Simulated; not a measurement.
## Molecular dynamics of BH3O

Input:

```yaml
crystal:
  periodic: [false, false, false]
  atoms:
    - { symbol: B, position_ang: [-0.044183, -0.066798, -0.074557] }
    - { symbol: H, position_ang: [0.132202, -0.133413, 1.129714] }
    - { symbol: O, position_ang: [0.946489, -0.378851, -0.949347] }
    - { symbol: H, position_ang: [1.776326, -0.650378, -0.51187] }
    - { symbol: H, position_ang: [-1.099334, 0.27754, -0.56384] }
basis:
  gaussian: { orbitals: def2-SVP }
hamiltonian:
  xc: blyp
  dispersion: d4
md:
  timestep: 0.5
  n_steps: 250
  ensemble: nvt_nose_hoover
  temperature: 500.0
  initial_velocities: maxwell_boltzmann
  seed: 297203
  nose_hoover: { tau: 3.0, chain_length: 1 }
```

Run as:

```bash
$ dft run input.yaml --threads 1 --pin off --max-ram 2048MiB --backend cpu --events-out ev --progress --plain --runs-dir out
```

It starts from a relaxed structure.

Output, in part (step lines, the closing report, with atoms numbered from 0):

```
md step     0: t =     0.00 fs  T =   500.0 K  F+E_penalty+E_count = -2770.05374623 eV  E_kin = 0.193890 eV  conserved = -2769.85985624 eV  (21 SCF iters)
[... lines left out ...]
Total energy: -2769.96421685 eV, -101.7943074199 hartree
Atom 0 at    -0.043630    -0.028265    -0.057424 Å, force     0.301974    -0.984555    -1.320978 eV/Å
Atom 1 at     0.186650    -0.146320     1.129432 Å, force    -0.243958     0.382273     0.115727 eV/Å
Atom 2 at     0.941315    -0.402068    -0.952123 Å, force    -0.486589     0.507723     0.309104 eV/Å
Atom 3 at     1.808454    -0.609965    -0.558044 Å, force    -0.011237    -0.057350     0.175444 eV/Å
Atom 4 at    -1.109713     0.205292    -0.657061 Å, force     0.439809     0.151909     0.720703 eV/Å
Dipole moment:     0.332041    -0.058207     0.143441 e Å
```

The steps, from the saved trajectory:

```tsv
time (fs)	T (K)	potential energy less start (eV)	conserved less start (meV/atom)
0	500	0.000	0.00
4	263	0.119	0.10
8	253	0.274	0.23
12	1705	0.373	0.43
16	211	0.368	0.10
20	219	0.312	0.10
24	881	0.133	0.06
28	365	0.070	0.06
32	233	0.054	0.03
36	530	0.090	0.03
40	458	0.368	0.27
44	745	0.463	0.14
48	640	0.538	0.29
52	400	0.464	0.23
56	722	0.225	0.12
60	348	0.052	0.02
64	219	0.025	-0.04
68	316	0.102	0.06
72	1096	0.244	0.11
76	271	0.419	0.11
80	249	0.474	0.25
84	1411	0.268	0.08
88	230	0.189	0.05
92	268	0.077	-0.04
96	556	0.036	-0.04
100	444	0.147	0.04
104	307	0.271	0.07
108	957	0.327	0.15
112	375	0.421	0.17
116	429	0.343	0.09
120	669	0.225	0.09
124	441	0.104	-0.02
```

All steps were run. The conserved energy stayed within 0.48 meV per atom of its start (net change -0.023 meV per atom), so the integration is sound. A run of 0.12 ps of so small a system gives no equilibrium averages.

The same pairs are bonded in the first frame and the last. Pairs count as bonded within 1.25 times the sum of covalent radii (0.12 Å more for H–H).

Last frame:

```xyz
5
Properties=species:S:1:pos:R:3
B -0.044 -0.028 -0.057
H 0.187 -0.146 1.129
O 0.941 -0.402 -0.952
H 1.808 -0.610 -0.558
H -1.110 0.205 -0.657
```

Time of the run: 2.6 min on 1 thread of AMD EPYC 7R43 64-Core Processor (Zen 3), with other jobs on the host, peak memory 0.1 GiB.
